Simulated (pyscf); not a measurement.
PySCF, gas phase, ωB97X-D3(BJ)/def2-SVP geometries.

Estimate by transition-state theory the rate constant of H₃C–CH(F)–F (SMILES CC(F)F) + Cl• (SMILES [Cl]) → H₃C–C•(F)–F (SMILES C[C](F)F) + HCl (SMILES Cl) (doublet surface; C–H broken, Cl–H formed) at 600 K, with ωB97M-D3(BJ)/def2-TZVP energies (ideal gas, 1 atm, RRHO with modes under 100 cm⁻¹ raised to 100, one conformer, R ln 2 for chiral ones without a mode under 150 cm⁻¹; no tunnelling).

The electronic barrier is 1.6 kcal/mol and the thermal terms add +9.3, so ΔG‡ = 10.9 kcal/mol. With k_BT/h = 1.25e+13 s⁻¹ and RT = 1.192 kcal/mol, and a volume of 8.18e-20 cm³ per molecule at 1 atm, k = 1.1e-10 cm³ molecule⁻¹ s⁻¹. Wigner's tunnelling factor for 875i cm⁻¹ would be 1.18. A shift of 1 kcal/mol in the barrier changes k by a factor 2.3. One saddle was located; it need not be the lowest between these sides. The angle at the transferred H is 170°. Left out: orbital degeneracy and the spin-orbit lowering of Cl.
